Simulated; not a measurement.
System: PH3, charge 0, singlet. PH3 (phosphane, SMILES P).
wB97X-D3(BJ)/def2-SVP geometry:
```xyz
4

P      0.0867     0.0754    -0.0566
H     -0.1383     0.0853     1.3501
H      0.1401    -1.3464    -0.1299
H     -1.3018     0.1303    -0.3709
```
Charge 0, spin multiplicity 1.

Hartree-Fock and CCSD correlation energies in hartree. Open shells are spin-unrestricted; no spin-orbit coupling. Correlated methods leave the cores frozen. No relativity.

| basis | X | E(HF) | E(corr, CCSD) |
|---|---|---|---|
| cc-pV(T+d)Z | 3 | -342.48981 | -0.19858 |
| cc-pV(Q+d)Z | 4 | -342.49350 | -0.20834 |
| cc-pV(5+d)Z | 5 | -342.49423 | withheld |

### Question
Fit E(corr) = E∞ + A/X³ to X = 3 and 4, predict X = 5, and compare with the run.

### Answer
A = (-0.19858 - (-0.20834))/(1/27 - 1/64) = 0.4558; E∞ = -0.20834 - A/64 = -0.21546; at X = 5, E∞ + A/125 = -0.21182. The run gave -0.21140, 0.42 mEh above the prediction. The same form on X = 4 and 5 gives E∞ = -0.21461, 0.85 mEh above the first estimate.
